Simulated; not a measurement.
in.yaml

```yaml
crystal:
  periodic: [false, false, false]
  atoms:
    - {symbol: Al, position_ang: [0.116279, -0.271029, 2.122967]}
    - {symbol: Ge, position_ang: [-0.048595, 0.282144, -0.444785]}
    - {symbol: N, position_ang: [0.028025, -0.941133, -1.782844]}
basis:
  gaussian: {orbitals: 6-31G}
magnetization: {spin_polarized: true, initial_magnetization: 2}
hamiltonian: {xc: hf}
output: {forces: true, orbitals: {seedname: orbitals}}
```

```sh
$ dft run in.yaml --threads 1 --pin off --events-out ev --progress --plain --max-ram 2393MiB
```

Log:

```
523 factors; integrals over basis functions are off by at most 3.8e-4 eV
mean field evaluation 1: about -64513.1088 eV, gradient 3.5e1 eV
mean field evaluation 2: about -64513.1650 eV, gradient 3.5e1 eV
mean field evaluation 4: about -64521.5485 eV, gradient 6.0e0 eV
mean field evaluation 8: about -64523.4320 eV, gradient 2.5e0 eV
mean field evaluation 16: about -64524.5277 eV, gradient 1.4e0 eV
mean field evaluation 32: about -64524.6358 eV, gradient 6.8e-5 eV
mean field evaluation 64: about -64524.6353 eV, gradient 7.8e-2 eV
mean field evaluation 96: about -64524.3017 eV, gradient 3.3e0 eV
mean field evaluation 128: about -64524.6114 eV, gradient 1.5e-1 eV
mean field evaluation 160: about -64524.5843 eV, gradient 6.6e-1 eV
...
mean field evaluation 704: about -64524.6069 eV, gradient 9.1e-1 eV
mean field evaluation 736: about -64524.8626 eV, gradient 3.1e-2 eV
mean field evaluation 768: about -64524.4371 eV, gradient 1.7e0 eV
mean field evaluation 800: about -64524.8619 eV, gradient 1.1e-2 eV
mean field evaluation 832: about -64523.5804 eV, gradient 3.1e-1 eV
mean field evaluation 864: about -64524.7900 eV, gradient 1.8e-1 eV
mean field evaluation 896: about -64524.2351 eV, gradient 5.8e-1 eV
mean field evaluation 928: about -64450.4111 eV, gradient 9.1e1 eV
mean field evaluation 960: about -64524.0119 eV, gradient 2.7e-2 eV
mean field evaluation 992: about -64514.3629 eV, gradient 2.2e1 eV
mean field -64524.86302751 eV, -2371.2449797381 hartree, gradient 4.0e-8 eV, S^2 2.915510; 9 other end points of the search recorded, 0 dependent functions left out
the calculation of the forces begins
reference -64524.86302751 eV, -2371.2449797381 hartree; 27, 25 occupied and 24, 26 virtual orbitals, 523 factors
Total energy: -64524.86302751 eV, -2371.2449797381 hartree
Atom 0 at     0.116279    -0.271029     2.122967 Å, force     0.021469    -0.128792     0.185657 eV/Å
Atom 1 at    -0.048595     0.282144    -0.444785 Å, force    -0.147605     2.020462     1.697119 eV/Å
Atom 2 at     0.028025    -0.941133    -1.782844 Å, force     0.126136    -1.891669    -1.882777 eV/Å
Dipole moment:    -0.023203     0.145807     0.752463 e Å
```

Forces (eV/Å):
```
Al   0.021 -0.129  0.186
Ge  -0.148  2.020  1.697
N    0.126 -1.892 -1.883
```

Ran on 1 thread of Arm Neoverse N1, shared host: 22 s wall, 0.19 GiB peak host memory.
